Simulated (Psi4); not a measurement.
**C2H4Al− (SMILES C#[C][AlH3-]) at DSD-PBEP86/6-311+G(d,p) (density fitting for correlation)**

Aim: the vertical ionisation energy of C2H4Al− at DSD-PBEP86/6-311+G** (density fitting for correlation), from 2 runs. Input form: a Python script.

The results are computed with Psi4 1.11.

2 further runs of the same task are left out: 2 set aside as unsound or not needed.

## Step 1: The molecule

C2H4Al−: 7 atoms, total charge -1, spin state singlet. SMILES: `C#[C][AlH3-]`. Geometry: a GFN2-xTB relaxation, a rough one for these elements and not checked as a minimum.

Bond lengths: C1–C2 1.212 Å, C2–Al3 2.015 Å, C1–H4 1.062 Å, Al3–H5 1.624 Å, Al3–H6 1.624 Å, Al3–H7 1.624 Å. Angles: C1–C2–Al3 179.0°, C2–C1–H4 179.4°, C2–Al3–H5 109.9°, C2–Al3–H6 109.8°, C2–Al3–H7 109.8°, H5–Al3–H6 109.1°, H5–Al3–H7 109.2°, H6–Al3–H7 109.1°.

## Step 2: The energy at DSD-PBEP86/6-311+G(d,p) (density fitting for correlation)

Contents of c2h4al.xyz:

```xyz
7
C2H4Al
C     -0.916000    -1.890510     0.036740
C     -0.396540    -0.796130     0.007040
Al     0.491510     1.012710    -0.020910
H     -1.380740    -2.845310     0.060780
H      0.284440     1.706620    -1.474090
H     -0.163180     1.963600     1.120790
H      2.080500     0.849040     0.269660
```

Contents of job.py:

```python
import psi4

psi4.set_memory(1600000000)
psi4.set_num_threads(1)
psi4.set_output_file('psi4.out', False)

with open('c2h4al.xyz') as f:
    atoms = ''.join(f.readlines()[2:])
mol = psi4.geometry('-1 1\n' + atoms + 'symmetry c1\nno_reorient\nno_com')

psi4.set_options({
    'basis': '6-311+G**',
    'puream': True,
    'e_convergence': 1e-09,
    'd_convergence': 1e-08,
    'scf_type': 'pk',
    'dft_radial_points': 99,
    'dft_spherical_points': 590,
    'num_frozen_docc': 7,
})

E = psi4.energy('dsd-pbep86')
print(f'dsd-pbep86 energy: {E:.10f} Eh')
```

On the command line:

```console
python job.py
```

psi4.out:

```text
[...]
  Running in c1 symmetry.
[...]
  Nuclear repulsion =   74.135103438769605
[...]
  Multiplicity = 1
[...]
  Nalpha       = 15
  Nbeta        = 15
[...]
    Number of basis functions: 98
[...]
   @RKS iter   1:  -320.25128064623453   -1.10667e+00   5.08472e-03 ADIIS/DIIS
[...]
   @RKS iter  10:  -320.40010610685363   -2.15437e-11   5.67340e-09 DIIS
[...]
    Orbital Energies [Eh]
    ---------------------
    Doubly Occupied:
       1A    -57.380713     2A    -10.678896     3A    -10.670904
       4A     -4.392252     5A     -2.788041     6A     -2.787462
       7A     -2.787461     8A     -0.752220     9A     -0.505521
      10A     -0.360085    11A     -0.242024    12A     -0.201771
      13A     -0.201741    14A     -0.163680    15A     -0.163633
[...]
  @RKS Final Energy:  -320.40010610685363
   => Energetics <=
    Nuclear Repulsion Energy =             74.1351034387696046
    One-Electron Energy =                -594.6153276853565330
    Two-Electron Energy =                 208.9234204083808777
    DFT Exchange-Correlation Energy =      -8.8433022686476139
    Empirical Dispersion Energy =           0.0000000000000000
    VV10 Nonlocal Energy =                  0.0000000000000000
    Total Energy =                       -320.4001061068536274
[...]
 Multipole Moments:
 ------------------------------------------------------------------------------------
     Multipole            Electronic (a.u.)      Nuclear  (a.u.)        Total (a.u.)
 ------------------------------------------------------------------------------------
 L = 1.  Multiply by 2.5417464519 to convert [e a0] to [Debye]
 Dipole X            :          0.5646249           -1.2558931           -0.6912682
 Dipole Y            :          0.9948712           -2.4200967           -1.4252255
 Dipole Z            :          0.0925633           -0.0604901            0.0320732
 Magnitude           :                                                    1.5843447
[...]
```

On the terminal:

```text
dsd-pbep86 energy: -320.5937197388 Eh
```

Run time: 12 s. Hardware: 1 thread of Intel Xeon 6975P-C (Granite Rapids), shared host; peak memory 0.84 GiB.

## Step 3: Doublet neutral C2H4Al at the same level

Contents of job.py:

```python
import psi4

psi4.set_memory(1600000000)
psi4.set_num_threads(1)
psi4.core.set_output_file('psi4.out', False)

mol = psi4.geometry("""
0 2
C     -0.916000    -1.890510     0.036740
C     -0.396540    -0.796130     0.007040
Al     0.491510     1.012710    -0.020910
H     -1.380740    -2.845310     0.060780
H      0.284440     1.706620    -1.474090
H     -0.163180     1.963600     1.120790
H      2.080500     0.849040     0.269660
symmetry c1
no_reorient
no_com
""")

options = {'reference': 'uks', 'puream': True, 'e_convergence': 1e-09, 'd_convergence': 1e-08, 'scf_type': 'pk', 'dft_radial_points': 99, 'dft_spherical_points': 590, 'num_frozen_docc': 7, 'maxiter': 200}
psi4.set_options(options)

e = psi4.energy('dsd-pbep86/6-311+G**', molecule=mol)
print(f'total energy {e:.8f} hartree = {e * 27.211386:.5f} eV')
```

On the command line:

```console
python job.py
```

psi4.out:

```text
[...]
  Running in c1 symmetry.
[...]
  Nuclear repulsion =   74.135103438769605
[...]
  Multiplicity = 2
[...]
  Nalpha       = 15
  Nbeta        = 14
[...]
    Number of basis functions: 98
[...]
   @UKS iter   1:  -320.09586162336080   -9.51252e-01   4.79720e-03 ADIIS/DIIS
[...]
   @UKS iter  37:  -320.22963347143735   -1.08002e-12   4.12844e-09 DIIS
[...]
   @S^2 Observed:                7.875504711E-01
[...]
    Orbital Energies [Eh]
    ---------------------
    Alpha Occupied:
       1A    -57.622630     2A    -10.868696     3A    -10.848718
       4A     -4.633938     5A     -3.033388     6A     -3.027769
       7A     -3.027038     8A     -0.936029     9A     -0.677516
      10A     -0.625004    11A     -0.507602    12A     -0.438992
      13A     -0.404579    14A     -0.375835    15A     -0.363453
    Alpha Virtual:
      16A      0.031621    17A      0.043191    18A      0.054208
      19A      0.056861    20A      0.064556    21A      0.070769
      22A      0.076784    23A      0.117996    24A      0.121156
      25A      0.121459    26A      0.134702    27A      0.141286
[...]
  @UKS Final Energy:  -320.22963347143735
   => Energetics <=
    Nuclear Repulsion Energy =             74.1351034387696046
    One-Electron Energy =                -588.3856834197936223
    Two-Electron Energy =                 202.7805063412140498
    DFT Exchange-Correlation Energy =      -8.7595598316274508
    Empirical Dispersion Energy =           0.0000000000000000
    VV10 Nonlocal Energy =                  0.0000000000000000
    Total Energy =                       -320.2296334714373529
[...]
 Multipole Moments:
 ------------------------------------------------------------------------------------
     Multipole            Electronic (a.u.)      Nuclear  (a.u.)        Total (a.u.)
 ------------------------------------------------------------------------------------
 L = 1.  Multiply by 2.5417464519 to convert [e a0] to [Debye]
 Dipole X            :          0.8055083           -1.2558931           -0.4503848
 Dipole Y            :          2.7377937           -2.4200967            0.3176971
 Dipole Z            :          0.6852227           -0.0604901            0.6247326
 Magnitude           :                                                    0.8331078
[...]
```

Standard output:

```text
total energy -320.41540459 hartree = -8718.94725 eV
```

Run time: 54 s. Hardware: 1 thread of Intel Xeon 6975P-C (Granite Rapids), shared host; peak memory 0.84 GiB.

## Step 4: Outcome

At DSD-PBEP86/6-311+G** (density fitting for correlation), 7 core orbitals frozen:

| quantity | value |
| --- | --- |
| singlet C2H4Al−: total energy | -320.59372 Eh |
| singlet C2H4Al−: HOMO energy (SCF part's orbitals) | -4.45 eV |
| singlet C2H4Al−: LUMO energy (SCF part's orbitals) | 4.11 eV |
| singlet C2H4Al−: HOMO–LUMO gap (to an unbound level, set by the basis) | 8.56 eV |
| doublet neutral C2H4Al: total energy | -320.41540 Eh |
| doublet neutral C2H4Al: HOMO energy (SCF part's orbitals) (highest over α and β) | -9.39 eV |
| doublet neutral C2H4Al: LUMO energy (SCF part's orbitals) (lowest over α and β) | -4.83 eV |
| doublet neutral C2H4Al: ⟨S²⟩ | 0.788 |
| vertical detachment energy (to the doublet neutral) | 4.852 eV |

**Reading.** The vertical ionisation energy comes to 4.85 eV (112 kcal/mol). −ε(HOMO) before ionisation, 4.45 eV, is 0.40 eV below this ionisation energy.
